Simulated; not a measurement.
C2H7N, charge -1, doublet, at the geometry of the source list (a state made from the parent by changing its charge; the spin is typed, not shown lowest) (a gas-phase anion, which may not be bound at this level). Base run: HF/def2-SV(P).

Input for the program:
Input:
```yaml
crystal:
  periodic: [false, false, false]
  atoms:
    - {symbol: C, position_ang: [1.18970000, 0.18650000, 0.13320000]}
    - {symbol: N, position_ang: [-0.00830000, 0.19880000, -0.68070000]}
    - {symbol: C, position_ang: [-1.20580000, -0.08280000, 0.08390000]}
    - {symbol: H, position_ang: [1.35830000, -0.76830000, 0.65570000]}
    - {symbol: H, position_ang: [1.10620000, 0.97390000, 0.88260000]}
    - {symbol: H, position_ang: [2.04980000, 0.39670000, -0.49920000]}
    - {symbol: H, position_ang: [0.08390000, -0.48530000, -1.42740000]}
    - {symbol: H, position_ang: [-1.17930000, -1.05360000, 0.60350000]}
    - {symbol: H, position_ang: [-2.06480000, -0.06590000, -0.58390000]}
    - {symbol: H, position_ang: [-1.32970000, 0.70000000, 0.83240000]}
basis:
  gaussian:
    orbitals: def2-SV_P_.json
hamiltonian:
  xc: hf
total_charge: -1
magnetization: {spin_polarized: true, initial_magnetization: 1}
```
The basis file holds def2-SV(P) in the JSON format of the Basis Set Exchange.

The bond that is stretched is that between atoms 8 and 3. A test that says stable can miss a lower solution.

Each row names what was changed in the base input (with any setting that the change needs).

| change | ΔE vs base (mEh) | <S^2> | stability test says |
|---|---|---|---|
| base | 0.000 | 0.753 | minimum |
| spin_polarized = on; lower_state_search = off | 0.000 | 0.753 | undecided (no full test) |
| spin_polarized = on; lower_state_search = standard | 0.000 | 0.753 | minimum |
| bond × 1.25 | 17.779 | 0.758 | minimum |
| spin_polarized = on; lower_state_search = off; bond × 1.25 | 17.779 | 0.758 | undecided (no full test) |
| spin_polarized = on; lower_state_search = standard; bond × 1.25 | 17.779 | 0.758 | minimum |
| bond × 1.5 | 19.046 | 0.762 | minimum |
| spin_polarized = on; lower_state_search = off; bond × 1.5 | 19.046 | 0.762 | undecided (no full test) |
| spin_polarized = on; lower_state_search = standard; bond × 1.5 | 19.046 | 0.762 | minimum |
| bond × 1.8 | 11.480 | 0.768 | minimum |
| spin_polarized = on; lower_state_search = off; bond × 1.8 | 11.480 | 0.768 | undecided (no full test) |
| spin_polarized = on; lower_state_search = standard; bond × 1.8 | 11.480 | 0.768 | minimum |
| bond × 2.2 | 7.102 | 0.771 | minimum |
| spin_polarized = on; lower_state_search = off; bond × 2.2 | 7.102 | 0.771 | undecided (no full test) |
| spin_polarized = on; lower_state_search = standard; bond × 2.2 | 7.102 | 0.771 | minimum |
| bond × 3.0 | 6.159 | 0.761 | minimum |
| spin_polarized = on; lower_state_search = off; bond × 3.0 | 6.159 | 0.761 | undecided (no full test) |
| spin_polarized = on; lower_state_search = standard; bond × 3.0 | 6.159 | 0.761 | minimum |

A gas-phase anion may not be bound at this level; its values then depend on the basis.

On stretching, the SCF can end on different states; <S^2> shows the spin contamination of each.
